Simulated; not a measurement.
Input file:

```yaml
crystal:
  periodic: [false, false, false]
  atoms:
    - {symbol: Ga, position_ang: [0.000000, 0.000000, -0.040218]}
    - {symbol: H, position_ang: [0.000000, 1.038252, 1.391008]}
    - {symbol: H, position_ang: [0.000000, -1.038252, 1.391008]}
basis:
  gaussian: {orbitals: STO-3G}
total_charge: 1
magnetization: {spin_polarized: false, initial_magnetization: 2}
hamiltonian: {pseudopotentials: {relativity: scalar}}
correlation: {method: fic_mrcisd_q_relaxed, electrons: all, active_space: {window: {electrons: 4, orbitals: 4}}}
```

```sh
$ dft run in.yaml --threads 1 --pin off --events-out ev --progress --plain --max-ram 2393MiB
```

Log:

```
195 factors; integrals over basis functions are off by at most 6.6e-5 eV
mean field evaluation 1: about -52146.4654 eV, gradient 1.5e1 eV
mean field evaluation 2: about -52146.4679 eV, gradient 1.5e1 eV
mean field evaluation 4: about -52149.4401 eV, gradient 7.6e0 eV
mean field evaluation 8: about -52147.6132 eV, gradient 9.7e0 eV
mean field evaluation 16: about -52150.1680 eV, gradient 7.5e-1 eV
mean field evaluation 32: about -52149.8254 eV, gradient 2.9e0 eV
mean field evaluation 64: about -52150.2258 eV, gradient 5.9e-2 eV
mean field evaluation 96: about -52149.9711 eV, gradient 1.2e-3 eV
mean field evaluation 128: about -52149.9294 eV, gradient 3.8e-3 eV
mean field evaluation 160: about -52150.1834 eV, gradient 2.9e-2 eV
mean field -52150.24308377 eV, -1916.4860846241 hartree, gradient 2.9e-6 eV, S^2 2.000000; 22 other end points of the search recorded, 0 dependent functions left out
reference -52150.24308377 eV, -1916.4860846241 hartree; 17, 15 occupied and 3, 5 virtual orbitals, 195 factors
state -52150.93380455 eV, -1916.5114681445 hartree
...
contracted CI cycle   7: correlation -1.46706044 eV, -0.0539134769 hartree, residual 1.22e-1 eV
contracted CI cycle   8: correlation -1.46742620 eV, -0.0539269182 hartree, residual 8.87e-2 eV
contracted CI cycle   9: correlation -1.46761168 eV, -0.0539337346 hartree, residual 6.22e-2 eV
contracted CI cycle  10: correlation -1.46770908 eV, -0.0539373140 hartree, residual 3.44e-2 eV
contracted CI cycle  11: correlation -1.46774202 eV, -0.0539385243 hartree, residual 2.44e-2 eV
contracted CI cycle  12: correlation -1.46775555 eV, -0.0539390216 hartree, residual 1.43e-2 eV
contracted CI cycle  13: correlation -1.46776243 eV, -0.0539392746 hartree, residual 8.98e-3 eV
contracted CI cycle  14: correlation -1.46776451 eV, -0.0539393509 hartree, residual 5.26e-3 eV
contracted CI cycle  15: correlation -1.46776521 eV, -0.0539393764 hartree, residual 3.38e-3 eV
contracted CI cycle  16: correlation -1.46776550 eV, -0.0539393874 hartree, residual 2.40e-3 eV
state -52150.37883348 eV, -1916.4910733339 hartree; corrected -52151.94684189 eV, -1916.5486965803 hartree
state -52150.37883348 eV, -1916.4910733339 hartree; corrected -52151.94684189 eV, -1916.5486965803 hartree
the orbitals are reached from a further start. From the first start the search ends at -52150.93380455 eV, -1916.5114681445 hartree
WARN: the results are in doubt because another end's mean lies 0.555 eV lower, and its corrected mean 0.023 eV higher
Total energy: -52151.94684189 eV, -1916.5486965803 hartree
Relativity: scalar
In doubt: another end's mean lies 0.555 eV lower, and its corrected mean 0.023 eV higher
```

Natural occupations: 1.9892 1.0000 0.9964 0.0145.

Ran on 1 thread of Arm Neoverse V2, shared host: 2 s wall, 0.22 GiB peak host memory.
